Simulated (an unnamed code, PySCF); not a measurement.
System: CF2, net charge 0, singlet state. 
Coordinates optimised at B3LYP-D3(BJ)/def2-TZVP (unnamed code):
SMILES: [C](F)F
```xyz
3

F     -1.0201    -0.2528     0.0305
C     -0.0313     0.5961     0.0011
F      1.0410    -0.1446    -0.0312
```

Quantity: vertical triplet-singlet gap (E(triplet) - E(singlet); each state is the SCF solution reached for its spin; for the singlet the Hartree-Fock reference is unstable and T1 is 0.017), in kcal/mol. Cores are frozen in the correlated levels unless marked. Open shells are spin-unrestricted. Spin-orbit coupling is left out. Non-relativistic. CBS(X,Y): correlation extrapolated as X^-3; Hartree-Fock from the larger set. The bracket is a focal-point correction in the basis named.

```tsv
level	program	vertical triplet-singlet gap (kcal/mol)
SVWN5/def2-TZVPD	unnamed code	?
PBE/def2-TZVPD	unnamed code	58.9
r2SCAN/def2-TZVPD	unnamed code	52.0
PBE0/def2-TZVPD	unnamed code	55.1
BHLYP/def2-TZVPD	unnamed code	56.0
M06-2X/def2-TZVPD	PySCF	?
CAM-B3LYP/def2-TZVPD	unnamed code	?
wB97M-V/def2-TZVPD	unnamed code	66.5
wB97X-V/def2-TZVPD	unnamed code	63.0
SCS-MP2/aug-cc-pVTZ	unnamed code	64.8
CCSD/aug-cc-pVDZ	unnamed code	59.9
RI-MP2/CBS(aug-cc-pVTZ,aug-cc-pVQZ)+[CCSD(T)-MP2]/aug-cc-pVTZ	unnamed code	?
```

Complete the blanks.


- SVWN5/def2-TZVPD, vertical triplet-singlet gap (kcal/mol): 61.6
- M06-2X/def2-TZVPD, vertical triplet-singlet gap (kcal/mol): 58.8
- CAM-B3LYP/def2-TZVPD, vertical triplet-singlet gap (kcal/mol): 59.0
- RI-MP2/CBS(aug-cc-pVTZ,aug-cc-pVQZ)+[CCSD(T)-MP2]/aug-cc-pVTZ, vertical triplet-singlet gap (kcal/mol): 64.3
